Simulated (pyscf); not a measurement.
Thermochemistry of product channels of F–CH(F)–O–SiH₃ (SMILES FC(F)O[SiH3]) + F• (SMILES [F]) on the doublet surface, in kcal/mol, from ωB97M-D3(BJ)/def2-TZVP energies (ideal gas, 1 atm, RRHO with modes under 100 cm⁻¹ raised to 100, one conformer, R ln 2 for chiral ones without a mode under 150 cm⁻¹). PySCF, gas phase, ωB97X-D3(BJ)/def2-SVP geometries.

```
products                                                   ΔE  ΔH(298 K)  ΔG(600 K)  ΔG(900 K)
------------------------------------------------------  -----  ---------  ---------  ---------
F–C•(F)–O–SiH₃ (SMILES F[C](F)O[SiH3]) + HF (SMILES F)  -27.9      -29.7      -33.9      -36.1
•O–CH(F)–F (SMILES [O]C(F)F) + F–SiH₃ (SMILES F[SiH3])      ?      -32.1      -36.7          ?
```

Fill in the missing entries.


- •O–CH(F)–F (SMILES [O]C(F)F) + F–SiH₃ (SMILES F[SiH3]), ΔE: -30.4
- •O–CH(F)–F (SMILES [O]C(F)F) + F–SiH₃ (SMILES F[SiH3]), ΔG(900 K): -38.5

These are energies of the channels, which say nothing of barriers. Left out: orbital degeneracy and the spin-orbit lowering of F.
